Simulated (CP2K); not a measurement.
# BHO2 (oxoborinic acid) at PBE/def2-TZVPP

Aim: the vertical ionisation energy of BHO2 (oxoborinic acid) at PBE/def2-TZVPP, from 2 runs. 

Program for the calculation: CP2K 2026.2.

4 further runs of the same task are left out: 2 that didn't finish, 2 set aside as unsound or not needed.

## Step 1: Starting point

The species is BHO2 (4 atoms), meant as a singlet with charge 0. SMILES: `O=BO`. Geometry: relaxed at PBE0-D4/def2-TZVP.

Bond lengths: O1–B2 1.210 Å, B2–O3 1.322 Å, O3–H4 0.960 Å. Angles: O1–B2–O3 177.5°, B2–O3–H4 117.0°.

## Step 2: A single-point energy at PBE/def2-TZVPP

Contents of run.inp:

```
&GLOBAL
   PROJECT run
   RUN_TYPE ENERGY
   PRINT_LEVEL MEDIUM
&END

&FORCE_EVAL
   METHOD QS
   &DFT
      BASIS_SET_FILE_NAME ./def2_tzvpp.basis
      POTENTIAL_FILE_NAME POTENTIAL
      &QS
         METHOD GAPW
         EPS_DEFAULT 1.0E-10
      &END
      &MGRID
         CUTOFF 280
         REL_CUTOFF 50
         NGRIDS 4
      &END
      &POISSON
         PERIODIC NONE
         POISSON_SOLVER MULTIPOLE
      &END
      &SCF
         SCF_GUESS ATOMIC
         EPS_SCF 1.0E-07
         MAX_SCF 150
         ADDED_MOS 10
         &DIAGONALIZATION
            ALGORITHM STANDARD
         &END
         &MIXING
            METHOD BROYDEN_MIXING
            ALPHA 0.4
            NBUFFER 8
         &END
      &END
      &XC
         &XC_FUNCTIONAL
            &GGA_X_PBE
            &END
            &GGA_C_PBE
            &END
         &END
      &END
      &PRINT
         &MOMENTS
            PERIODIC F
            REFERENCE COM
            MAX_MOMENT 1
         &END
         &MO ON
            ENERGIES T
            OCCUPATION_NUMBERS T
            NDIGITS 6
            &EACH
               QS_SCF 0
            &END
            ADD_LAST NUMERIC
         &END
         &LOWDIN ON
         &END
         &HIRSHFELD OFF
         &END
      &END
   &END
   &SUBSYS
      &CELL
         ABC 9.7 7.9 8.2
         PERIODIC NONE
      &END
      &COORD
         O      3.491300     4.388500     4.707100
         B      4.622500     3.997000     4.527200
         O      5.863100     3.563000     4.387200
         H      6.208700     3.511500     3.492900
      &END
      &KIND O
         BASIS_SET def2-TZVPP
         POTENTIAL ALL
         LEBEDEV_GRID 194
         RADIAL_GRID 100
      &END
      &KIND B
         BASIS_SET def2-TZVPP
         POTENTIAL ALL
         LEBEDEV_GRID 194
         RADIAL_GRID 100
      &END
      &KIND H
         BASIS_SET def2-TZVPP
         POTENTIAL ALL
         LEBEDEV_GRID 194
         RADIAL_GRID 100
      &END
   &END
&END
```

Started as:

```bash
$ OMP_NUM_THREADS=1 cp2k.psmp -i run.inp -o run.out
```

The log of the run:

```text
CP2K| version string:                                       CP2K version 2026.2
[...]
 GLOBAL| Method name                                                        CP2K
[...]
 GLOBAL| Run type                                                         ENERGY
[...]
 DFT| Spin restricted Kohn-Sham (RKS) calculation                            RKS
 DFT| Multiplicity                                                             1
[...]
 DFT| Charge                                                                   0
[...]
 FUNCTIONAL| GGA_X_PBE:
[...]
 FUNCTIONAL| GGA_C_PBE:
[...]
 QS| Method:                                                                GAPW
[...]
 QS| Density cutoff [a.u.]:                                                140.0
[...]
 QS| Relative density cutoff [a.u.]:                                        25.0
[...]
                             - Atoms:                                          4
[...]
                             - Spherical basis functions:                    107
[...]
 Number of electrons:                                                         22
[...]
     1 NoMix/Diag. 0.40E+00    0.8     0.50571326      -176.1496610128 -1.76E+02
[...]
   144 Broy./Diag. 0.40E+00    0.9     0.00000010      -175.8672634409 -7.91E-07
  *** SCF run converged in   144 steps ***
[...]
  Overlap energy of the core charge distribution:               0.00009115686520
  Self energy of the core charge distribution:               -163.48305222341338
  Core Hamiltonian energy:                                    -18.66014345212918
  Hartree energy:                                              44.19451818795053
  Exchange-correlation energy:                                 -7.83515374900840
[...]
                     Mulliken Population Analysis
 #  Atom  Element  Kind  Atomic population                           Net charge
       1     O        1          8.191832                             -0.191832
       2     B        2          4.809764                              0.190236
       3     O        1          8.233504                             -0.233504
       4     H        3          0.764901                              0.235099
 # Total charge                             22.000000                  0.000000
[...]
  Dipole moment [Debye]
    X=  0.3047227E+01 Y= -0.9447114E+00 Z= -0.1947117E+01  Total=      3.7375581
 ENERGY| Total FORCE_EVAL ( QS ) energy [hartree]           -175.867263440875234
[...]
```

Run time: 2.1 min. Hardware: 1 thread of Arm Neoverse V1, shared host; peak memory 0.64 GiB.

## Step 3: The doublet cation, same level

Contents of calc.inp:

```
&GLOBAL
   PROJECT calc
   RUN_TYPE ENERGY
   PRINT_LEVEL MEDIUM
&END GLOBAL

&FORCE_EVAL
   METHOD Quickstep
   &DFT
      BASIS_SET_FILE_NAME ./def2_tzvpp.basis
      POTENTIAL_FILE_NAME POTENTIAL
      CHARGE 1
      MULTIPLICITY 2
      UKS T
      &QS
         METHOD GAPW
         EPS_DEFAULT 1.0E-10
      &END QS
      &MGRID
         CUTOFF 280
         REL_CUTOFF 50
         NGRIDS 4
      &END MGRID
      &POISSON
         PERIODIC NONE
         POISSON_SOLVER MULTIPOLE
      &END POISSON
      &SCF
         SCF_GUESS ATOMIC
         EPS_SCF 1.0E-06
         MAX_SCF 40
         &OT
            MINIMIZER DIIS
            PRECONDITIONER FULL_ALL
         &END OT
         &OUTER_SCF
            EPS_SCF 1.0E-06
            MAX_SCF 5
         &END OUTER_SCF
      &END SCF
      &XC
         &XC_FUNCTIONAL
            &GGA_X_PBE
            &END GGA_X_PBE
            &GGA_C_PBE
            &END GGA_C_PBE
         &END XC_FUNCTIONAL
      &END XC
      &PRINT
         &MOMENTS
            PERIODIC F
            REFERENCE COM
            MAX_MOMENT 1
         &END MOMENTS
         &MO_CUBES
            NLUMO 5
            NHOMO -1
            WRITE_CUBE F
         &END MO_CUBES
         &LOWDIN ON
         &END LOWDIN
         &HIRSHFELD OFF
         &END HIRSHFELD
      &END PRINT
   &END DFT
   &SUBSYS
      &CELL
         ABC 9.7 7.9 8.2
         PERIODIC NONE
      &END CELL
      &COORD
         UNIT bohr
         O     -2.9387131     0.9892716     0.8097476
         B     -0.8010549     0.2494438     0.4697859
         O      1.5433393    -0.5706973     0.2052243
         H      2.1964287    -0.6680182    -1.4847578
      &END COORD
      &TOPOLOGY
         &CENTER_COORDINATES
         &END CENTER_COORDINATES
      &END TOPOLOGY
      &KIND O
         BASIS_SET def2-TZVPP
         POTENTIAL ALL
         LEBEDEV_GRID 194
         RADIAL_GRID 100
      &END KIND
      &KIND B
         BASIS_SET def2-TZVPP
         POTENTIAL ALL
         LEBEDEV_GRID 194
         RADIAL_GRID 100
      &END KIND
      &KIND H
         BASIS_SET def2-TZVPP
         POTENTIAL ALL
         LEBEDEV_GRID 194
         RADIAL_GRID 100
      &END KIND
   &END SUBSYS
&END FORCE_EVAL
```

Started as:

```bash
$ OMP_NUM_THREADS=1 cp2k.psmp -i calc.inp -o calc.out
```

The log of the run:

```text
CP2K| version string:                                       CP2K version 2026.2
[...]
 GLOBAL| Method name                                                        CP2K
[...]
 GLOBAL| Run type                                                         ENERGY
[...]
 DFT| Spin unrestricted (spin-polarized) Kohn-Sham calculation               UKS
 DFT| Multiplicity                                                             2
[...]
 DFT| Charge                                                                   1
[...]
 FUNCTIONAL| GGA_X_PBE:
[...]
 FUNCTIONAL| GGA_C_PBE:
[...]
 QS| Method:                                                                GAPW
[...]
 QS| Density cutoff [a.u.]:                                                140.0
[...]
 QS| Relative density cutoff [a.u.]:                                        25.0
[...]
                             - Atoms:                                          4
[...]
                             - Spherical basis functions:                    107
[...]
 Number of electrons:                                                         11
[...]
     1 OT DIIS     0.15E+00    1.5     0.11307870      -168.5599356147 -1.69E+02
[...]
    10 OT DIIS     0.15E+00    1.6     0.00000046      -175.4219375363 -5.45E-10
  *** SCF run converged in    10 steps ***
[...]
  Overlap energy of the core charge distribution:               0.00009115687086
  Self energy of the core charge distribution:               -163.48305222341338
  Core Hamiltonian energy:                                    -19.06560315100324
  Hartree energy:                                              44.85226816803745
  Exchange-correlation energy:                                 -7.51349260689692
[...]
                     Mulliken Population Analysis
 #  Atom  Element  Kind  Atomic population (alpha,beta) Net charge  Spin moment
       1     O        1         4.234223     3.535564     0.230213     0.698658
       2     B        2         2.292612     2.314936     0.392452    -0.022324
       3     O        1         4.129169     3.801730     0.069101     0.327438
       4     H        3         0.343997     0.347769     0.308234    -0.003772
 # Total charge and spin       11.000000    10.000000     1.000000     1.000000
[...]
  Dipole moment [Debye]
    X=  0.2170400E+01 Y= -0.6207693E+00 Z= -0.1981140E+01  Total=      3.0034825
[...]
 WARNING : did not converge in ot_eigensolver
 number of iterations          299  exceeded maximum
 current gradient / target gradient   2.1957013502562326E-004  /    1.0000000000000001E-005
[...]
 WARNING : did not converge in ot_eigensolver
 number of iterations          299  exceeded maximum
 current gradient / target gradient   2.3196863095958833E-004  /    1.0000000000000001E-005
[...]
 HOMO - LUMO gap [eV] :    0.881048
 ENERGY| Total FORCE_EVAL ( QS ) energy [hartree]           -175.421937536323640
[...]
```

Wall time 84 s (1 thread of Arm Neoverse V1, shared host); peak memory 0.5 GiB.

## Step 4: Outcome

Level: PBE/def2-TZVPP.

| quantity | value |
| --- | --- |
| singlet BHO2: total energy | -175.86726 Eh |
| singlet BHO2: dipole moment | 3.74 D |
| singlet BHO2: HOMO energy | -7.75 eV |
| singlet BHO2: LUMO energy | -1.30 eV |
| singlet BHO2: HOMO–LUMO gap | 6.46 eV |
| doublet cation: total energy | -175.42194 Eh |
| doublet cation: HOMO energy (highest over α and β) | -17.33 eV |
| doublet cation: LUMO energy (lowest over α and β) | -16.45 eV |
| doublet cation: ⟨S²⟩ | 0.756 |
| vertical ionisation energy (to the doublet cation) | 12.118 eV |

The vertical ionisation energy comes to 12.12 eV (279 kcal/mol). The negative HOMO energy of the first species, 7.75 eV, lies 4.36 eV below that difference.
